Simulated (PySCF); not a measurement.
Match the calculated data to a structure.

All candidates are C4H6N2.

| technique | computed result |
| --- | --- |
| Rotational structure | rotational constants A, B, C: 6.840, 2.432, 2.102 GHz [GFN2-xTB] |
| Dipole | 3.35 D [PBE0/def2-SVPD] |
| UV, first state | lowest singlet excitation: 5.27 eV (235 nm, f = 0.001) [TDDFT PBE0/def2-SVPD] |
| NMR, other nuclei | isotropic shieldings of nuclei other than C and H, by class: -93 (1 N), -39 (1 N) ppm [GIAO PBE0/pcSseg-1] |
| Triplet | lowest triplet excitation (Tamm–Dancoff): 4.45 eV [TDA PBE0/def2-SVPD] |
| 13C NMR | chemical shifts (computed TMS as zero) by class: 170.1 (1 C), 119.9 (1 C), 32.6 (1 C), 27.6 (1 C) ppm [GIAO PBE0/pcSseg-1] |

Electronic properties: PySCF, gas phase, density fitting. Levels stand in brackets. Geometry: GFN2-xTB, one conformer, isolated molecule. Each NMR value is the plain mean over a class of atoms that symmetry, rotation or inversion makes alike.

Task: Which candidate is it?
A. `[H]/N=C(/C)CC#N`
B. `C#CCNN=C`
C. `[H]/N=C(\C=C)N=C`
D. `Cc1ncc[nH]1`

Result: A. It is `[H]/N=C(/C)CC#N`. Numbering: `[H]/[N:3]=[C:2](/[CH3:1])[CH2:4][C:5]#[N:6]`. Its formula, C4H6N2, gives 3 degrees of unsaturation: 0 rings and 3 π bonds in the structure found. 4 carbons fall into 4 classes; from least to most shielded: imine carbon [C2] (170.1 ppm), nitrile carbon [C5] (119.9 ppm), sp3 carbon next to a nitrile [C4] (32.6 ppm), methyl carbon [C1] (27.6 ppm). The other shieldings belong to: -93 ppm, imine nitrogen [N3]; -39 ppm, nitrile nitrogen [N6]. S1 is mainly HOMO→LUMO (weight 0.95); the largest Löwdin shares of the orbital it empties are 0.58 on the imine nitrogen, 0.12 on the imine carbon, 0.08 on the N–H hydrogen and 0.08 on the sp3 carbon next to a nitrile, of the orbital it fills 0.30 on the imine nitrogen, 0.30 on the imine carbon, 0.07 on the sp3 carbon next to a nitrile and 0.06 on the nitrile nitrogen. The optimised geometry has point group C1 and is an asymmetric top.

The others, at the same levels:
- `[H]/N=C(\C=C)N=C` fails: its computed 13C shifts are 174.2 (1 C), 156.9 (1 C), 140.9 (1 C), 132.7 (1 C) ppm and rotational constant A is 5.785 GHz (against 6.840 GHz).
- `C#CCNN=C` fails: its computed 13C shifts are 115.3 (1 C), 84.9 (1 C), 79.5 (1 C), 43.5 (1 C) ppm, rotational constant A is 18.197 GHz (against 6.840 GHz) and smallest rotational constant is 1.517 GHz (against 2.102 GHz).
- `Cc1ncc[nH]1` fails: its computed 13C shifts are 144.8 (1 C), 133.9 (1 C), 118.9 (1 C), 16.2 (1 C) ppm, rotational constant A is 9.009 GHz (against 6.840 GHz) and smallest rotational constant is 2.648 GHz (against 2.102 GHz).

Each candidate is one conformer, not necessarily the lowest. Dipoles, sizes and rotational constants follow the conformer. The torsions of the flexible species, by atom-mapped SMILES:
- `[H]/[N:3]=[C:2](/[CH3:1])[CH2:4][C:5]#[N:6]`: C1–C2–C4–C5 66°
- `[H]/[N:4]=[C:3](\[CH:2]=[CH2:1])[N:5]=[CH2:6]`: C1–C2–C3–N4 -169°, C2–C3–N5–C6 130°
- `[CH:1]#[C:2][CH2:3][NH:4][N:5]=[CH2:6]`: C2–C3–N4–N5 -143°, C3–N4–N5–C6 -167°

Time and hardware: 7 timed runs behind this (inputs of 12 atoms) took 11 to 75 s of wall time each (median 16 s), on one thread of various AMD EPYC, Arm Neoverse and Intel Xeon processors (where recorded). For example: PBE0/pcSseg-1 NMR shielding (4 runs), 11 to 16 s each; TDDFT PBE0/def2-SVPD, 40 s. This isn't a like-for-like benchmark. Some hosts were shared with other jobs.
